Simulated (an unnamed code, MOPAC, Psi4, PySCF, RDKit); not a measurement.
Complex: H2O (SMILES O) (first 3 atoms) with CH5N (SMILES CN); geometry from B3LYP-D3(BJ)/def2-TZVP, rigid monomers moved along the line of their centres of mass till H2···N5 is 2.20 Å.
(charge 0, multiplicity 1):
```
atom    x (Å)    y (Å)   z (Å)
----  -------  -------  ------
O      0.0363   0.4871  0.4608
H     -0.3013   0.5275  1.3802
H     -0.5208  -0.1525  0.0081
C      0.3407  -0.4136  4.1085
N     -0.5941   0.5735  3.5570
H      1.3244  -0.2538  3.6676
H      0.0139  -1.4133  3.8212
H      0.4375  -0.3832  5.1996
H     -0.3142   1.5148  3.8073
H     -1.5286   0.4349  3.9227
```

```
level                                                     interaction energy (kcal/mol)  minus MP2/CBS(aug-cc-pVDZ, aug-cc-pVTZ) + ΔCCSD(T)/aug-cc-pVDZ  cost
--------------------------------------------------------  -----------------------------  --------------------------------------------------------------  ----
MMFF94                                                                            -5.22                                                            1.28     -
PM7                                                                               -6.77                                                           -0.26     -
HF/6-31G*                                                                         -5.77                                                            0.73     -
HF/aug-cc-pVDZ                                                                    -4.92                                                            1.58     -
HF/aug-cc-pVTZ                                                                    -4.86                                                            1.64     -
PBE-D3(BJ)/def2-TZVPPD                                                            -7.27                                                           -0.77    ×1
r2SCAN/def2-TZVPPD                                                                -6.63                                                           -0.13    ×2
B3LYP/6-31G* (no counterpoise)                                                    -7.90                                                           -1.40     -
PBE0-D4/def2-TZVPPD                                                               -6.98                                                           -0.48    ×2
M06-2X/6-31G* (no counterpoise)                                                   -8.30                                                           -1.80     -
wB97X-V/def2-TZVPPD                                                               -6.66                                                           -0.16    ×4
MP2/CBS(aug-cc-pVDZ, aug-cc-pVTZ)                                                 -6.61                                                           -0.10     -
MP2/CBS(aug-cc-pVDZ, aug-cc-pVTZ) + ΔCCSD(T)/aug-cc-pVDZ                          -6.50                                                            0.00    ×9
SAPT0/jun-cc-pV(D+d)Z                                                             -6.59                                                           -0.09     -
```

 The comparison column counts from a level with limits of its own.

The rows run from -8.30 (M06-2X/6-31G* (no counterpoise)) to -4.86 kcal/mol (HF/aug-cc-pVTZ).

Counterpoise-corrected where a basis set is named; no monomer relaxation. Rows marked so take none.

Cores are frozen in the correlated methods. CBS: X⁻³ extrapolation of the correlation energy, Hartree–Fock from the larger set. Rows in 6-31G* carry no dispersion term and start afresh at each structure (6-31G* with six Cartesian d functions). The state that PM7 reach isn't checked; PM7 holds dispersion and hydrogen-bond terms.

Run with the unnamed code (Gaussian basis) for Hartree–Fock, density functionals and correlated methods; MOPAC for PM7 (differences of heats of formation); Psi4 for SAPT; PySCF for 6-31G* rows, the dispersion terms; RDKit for the force fields. Values without a source in brackets are computed.

Costs are rough ratios of core time to PBE/def2-TZVPPD (about 5 s over the structures, on one shared machine); a dash marks a level with no comparable run of its own.

The unnamed code is a quantum-chemistry and plane-wave program.
